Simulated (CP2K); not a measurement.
# Si2H6O (disiloxane) at PBE/cc-pVDZ

What is the energy change on altering one bond length of Si2H6O (disiloxane) at PBE/cc-pVDZ? 

Program for the calculation: CP2K 2026.2.

2 further runs of the same task are left out: 2 that didn't finish.

## Step 1: Starting point

The species is Si2H6O (9 atoms), meant as a singlet with charge 0. As SMILES, `[SiH3]O[SiH3]`. The coordinates come from a PBE0-D4/def2-TZVP relaxation.

Bond lengths: Si1–O2 1.634 Å, O2–Si3 1.634 Å, Si1–H4 1.487 Å, Si1–H5 1.483 Å, Si1–H6 1.487 Å, Si3–H7 1.483 Å, Si3–H8 1.486 Å, Si3–H9 1.487 Å. Some angles: Si1–O2–Si3 147.2°, O2–Si1–H4 110.2°, O2–Si1–H5 108.3°, O2–Si1–H6 110.2°, O2–Si3–H7 108.3°, O2–Si3–H8 110.2°, O2–Si3–H9 110.2°, H4–Si1–H5 109.6°, H4–Si1–H6 109.0°, H5–Si1–H6 109.6°.

## Step 2: The energy at PBE/cc-pVDZ

molecule.xyz

```xyz
9

Si    -0.710290     1.052660    -0.919520
O      0.425550     0.090990    -0.245380
Si     0.775570    -1.038810     0.881750
H     -1.787270     0.226580    -1.525660
H     -0.060640     1.872420    -1.970220
H     -1.306170     1.942760     0.111330
H      2.224270    -1.343130     0.800010
H     -0.009310    -2.275600     0.628780
H      0.448290    -0.527870     2.238910
```

molecule.inp

```
&global
  project molecule
  run_type ENERGY
  print_level MEDIUM
&end global

&force_eval
  method Quickstep
  &dft
    basis_set_file_name ./cc_pvdz.basis
    potential_file_name POTENTIAL
    charge 0
    multiplicity 1
    &qs
      method GAPW
      eps_default 1.0E-10
    &end qs
    &mgrid
      cutoff 280
      rel_cutoff 50
      ngrids 4
    &end mgrid
    # cluster boundary conditions
    &poisson
      periodic NONE
      poisson_solver MULTIPOLE
    &end poisson
    &scf
      scf_guess ATOMIC
      eps_scf 1.0E-06
      max_scf 30
      &ot ON
        minimizer DIIS
        preconditioner FULL_ALL
      &end ot
      &outer_scf
        eps_scf 1.0E-06
        max_scf 5
      &end outer_scf
    &end scf
    # functional
    &xc
      &xc_functional
        &gga_x_pbe
        &end gga_x_pbe
        &gga_c_pbe
        &end gga_c_pbe
      &end xc_functional
    &end xc
    &print
      &moments
        periodic F
        reference COM
        max_moment 1
      &end moments
      &mo_cubes
        nlumo 1
        nhomo -1
        write_cube F
      &end mo_cubes
      &lowdin ON
      &end lowdin
      &hirshfeld OFF
      &end hirshfeld
      &mo_molden ON
        ndigits 8
        nlumo 1
      &end mo_molden
    &end print
  &end dft
  # atoms, cell and kinds
  &subsys
    # box in angstrom
    &cell
      abc [angstrom] 11 11.2 11.2
      periodic NONE
    &end cell
    &topology
      coord_file_name molecule.xyz
      coord_file_format XYZ
      &center_coordinates
      &end center_coordinates
    &end topology
    &kind Si
      basis_set cc-pVDZ
      potential ALL
      lebedev_grid 194
      radial_grid 100
    &end kind
    &kind O
      basis_set cc-pVDZ
      potential ALL
      lebedev_grid 194
      radial_grid 100
    &end kind
    &kind H
      basis_set cc-pVDZ
      potential ALL
      lebedev_grid 194
      radial_grid 100
    &end kind
  &end subsys
&end force_eval
```

Run with:

```console
OMP_NUM_THREADS=1 cp2k.psmp -i molecule.inp > molecule.out 2>&1
```

The program printed:

```text
CP2K| version string:                                       CP2K version 2026.2
[...]
 GLOBAL| Method name                                                        CP2K
[...]
 GLOBAL| Run type                                                         ENERGY
[...]
 DFT| Spin restricted Kohn-Sham (RKS) calculation                            RKS
 DFT| Multiplicity                                                             1
[...]
 DFT| Charge                                                                   0
[...]
 FUNCTIONAL| GGA_X_PBE:
[...]
 FUNCTIONAL| GGA_C_PBE:
[...]
 QS| Method:                                                                GAPW
[...]
 QS| Density cutoff [a.u.]:                                                140.0
[...]
 QS| Relative density cutoff [a.u.]:                                        25.0
[...]
                             - Atoms:                                          9
[...]
                             - Spherical basis functions:                     80
[...]
 Number of electrons:                                                         42
[...]
     1 OT DIIS     0.15E+00    1.1     0.42950338      -625.0659294029 -6.25E+02
[...]
     6 OT DIIS     0.15E+00    1.1     0.00000025      -657.4545207255 -1.59E-10
  *** SCF run converged in     6 steps ***
[...]
  Overlap energy of the core charge distribution:               0.00000026046385
  Self energy of the core charge distribution:               -332.69377847054000
  Core Hamiltonian energy:                                   -327.01767390140816
  Hartree energy:                                              87.42151059490884
  Exchange-correlation energy:                                -13.91101809648872
[...]
                     Mulliken Population Analysis
 #  Atom  Element  Kind  Atomic population                           Net charge
       1     Si       1         13.634670                              0.365330
       2     O        2          8.396631                             -0.396631
       3     Si       1         13.634680                              0.365320
       4     H        3          1.058553                             -0.058553
       5     H        3          1.049647                             -0.049647
       6     H        3          1.058946                             -0.058946
       7     H        3          1.049502                             -0.049502
       8     H        3          1.058637                             -0.058637
       9     H        3          1.058734                             -0.058734
 # Total charge                             42.000000                  0.000000
[...]
  Dipole moment [Debye]
    X= -0.2719349E+00 Y= -0.5960561E-01 Z=  0.1610473E+00  Total=      0.3216172
[...]
 HOMO - LUMO gap [eV] :    6.415274
 ENERGY| Total FORCE_EVAL ( QS ) energy [hartree]           -657.454520725495399
[...]
```

Run time: 41 s. Hardware: 1 thread of Arm Neoverse V2, shared host; peak memory 0.78 GiB.

## Step 3: The distorted shape at the same level

gas.inp

```
&FORCE_EVAL
  METHOD QUICKSTEP
  &DFT
    BASIS_SET_FILE_NAME ./cc_pvdz.basis
    POTENTIAL_FILE_NAME POTENTIAL
    CHARGE 0
    MULTIPLICITY 1
    &QS
      METHOD GAPW
      EPS_DEFAULT 1.0E-10
    &END QS
    &MGRID
      CUTOFF 280
      REL_CUTOFF 50
      NGRIDS 4
    &END MGRID
    &POISSON
      PERIODIC NONE
      POISSON_SOLVER MULTIPOLE
    &END POISSON
    &SCF
      SCF_GUESS ATOMIC
      EPS_SCF 1.0E-06
      MAX_SCF 50
      &OT ON
        MINIMIZER CG
        PRECONDITIONER FULL_ALL
      &END OT
      &OUTER_SCF
        EPS_SCF 1.0E-06
        MAX_SCF 5
      &END OUTER_SCF
    &END SCF
    &XC
      &XC_FUNCTIONAL
        &GGA_X_PBE
        &END GGA_X_PBE
        &GGA_C_PBE
        &END GGA_C_PBE
      &END XC_FUNCTIONAL
    &END XC
    &PRINT
      &MOMENTS
        PERIODIC F
        REFERENCE COM
        MAX_MOMENT 1
      &END MOMENTS
      &MO_CUBES
        NLUMO 1
        NHOMO -1
        WRITE_CUBE F
      &END MO_CUBES
      &LOWDIN ON
      &END LOWDIN
      &HIRSHFELD OFF
      &END HIRSHFELD
    &END PRINT
  &END DFT
  &SUBSYS
    &CELL
      ABC [angstrom] 11.2 11.4 11.3
      PERIODIC NONE
    &END CELL
    &COORD
      Si    -0.880661     1.196907    -1.020638
      O      0.425550     0.090990    -0.245380
      Si     0.775570    -1.038810     0.881750
      H     -1.957641     0.370827    -1.626778
      H     -0.231011     2.016667    -2.071338
      H     -1.476541     2.087007     0.010212
      H      2.224270    -1.343130     0.800010
      H     -0.009310    -2.275600     0.628780
      H      0.448290    -0.527870     2.238910
    &END COORD
    &TOPOLOGY
      &CENTER_COORDINATES
      &END CENTER_COORDINATES
    &END TOPOLOGY
    &KIND Si
      BASIS_SET cc-pVDZ
      POTENTIAL ALL
      LEBEDEV_GRID 194
      RADIAL_GRID 100
    &END KIND
    &KIND O
      BASIS_SET cc-pVDZ
      POTENTIAL ALL
      LEBEDEV_GRID 194
      RADIAL_GRID 100
    &END KIND
    &KIND H
      BASIS_SET cc-pVDZ
      POTENTIAL ALL
      LEBEDEV_GRID 194
      RADIAL_GRID 100
    &END KIND
  &END SUBSYS
&END FORCE_EVAL
&GLOBAL
  PROJECT_NAME gas
  RUN_TYPE ENERGY
  PRINT_LEVEL MEDIUM
&END GLOBAL
```

Run with:

```console
OMP_NUM_THREADS=1 cp2k.psmp -i gas.inp > gas.out 2>&1
```

The program printed, shortened:

```text
CP2K| version string:                                       CP2K version 2026.2
[...]
 GLOBAL| Method name                                                        CP2K
[...]
 GLOBAL| Run type                                                         ENERGY
[...]
 DFT| Spin restricted Kohn-Sham (RKS) calculation                            RKS
 DFT| Multiplicity                                                             1
[...]
 DFT| Charge                                                                   0
[...]
 FUNCTIONAL| GGA_X_PBE:
[...]
 FUNCTIONAL| GGA_C_PBE:
[...]
 QS| Method:                                                                GAPW
[...]
 QS| Density cutoff [a.u.]:                                                140.0
[...]
 QS| Relative density cutoff [a.u.]:                                        25.0
[...]
                             - Atoms:                                          9
[...]
                             - Spherical basis functions:                     80
[...]
 Number of electrons:                                                         42
[...]
     1 OT CG       0.15E+00    1.1     0.40636619      -627.5769979538 -6.28E+02
[...]
     2 OT CG       0.23E+00    1.1     0.00000095      -657.4428935591 -8.43E-09
  *** SCF run converged in     2 steps ***
[...]
  Overlap energy of the core charge distribution:               0.00000022553591
  Self energy of the core charge distribution:               -332.69377847054000
  Core Hamiltonian energy:                                   -327.28154475397565
  Hartree energy:                                              87.67898067210706
  Exchange-correlation energy:                                -13.83936632391773
[...]
                     Mulliken Population Analysis
 #  Atom  Element  Kind  Atomic population                           Net charge
       1     Si       1         13.601067                              0.398933
       2     O        2          8.478812                             -0.478812
       3     Si       1         13.626698                              0.373302
       4     H        3          1.031093                             -0.031093
       5     H        3          1.025674                             -0.025674
[...]
  Dipole moment [Debye]
    X= -0.1108338E+01 Y=  0.8385301E+00 Z= -0.5443475E+00  Total=      1.4926017
[...]
 HOMO - LUMO gap [eV] :    5.310831
 ENERGY| Total FORCE_EVAL ( QS ) energy [hartree]           -657.442893559082222
[...]
```

Run time: 88 s. Hardware: 1 thread of Arm Neoverse V2, shared host; peak memory 0.78 GiB.

## Step 4: What came out

At PBE/cc-pVDZ:

| quantity | value |
| --- | --- |
| first shape: total energy | -657.45452 Eh |
| first shape: dipole moment | 0.32 D |
| first shape: HOMO energy | -7.10 eV |
| first shape: LUMO energy | -0.68 eV |
| first shape: HOMO–LUMO gap | 6.42 eV |
| distorted shape: total energy | -657.44289 Eh |
| distorted shape: dipole moment | 1.49 D |
| distorted shape: HOMO energy | -6.66 eV |
| distorted shape: LUMO energy | -1.35 eV |
| distorted shape: HOMO–LUMO gap | 5.31 eV |
| energy change with the Si1–O2 bond stretched from 1.634 to 1.879 Å | 0.316 eV |

In words: With the Si1–O2 bond stretched from 1.634 to 1.879 Å the energy rises by 0.32 eV (30.5 kJ/mol). The first shape isn't relaxed at this level, so the change isn't measured from a minimum.
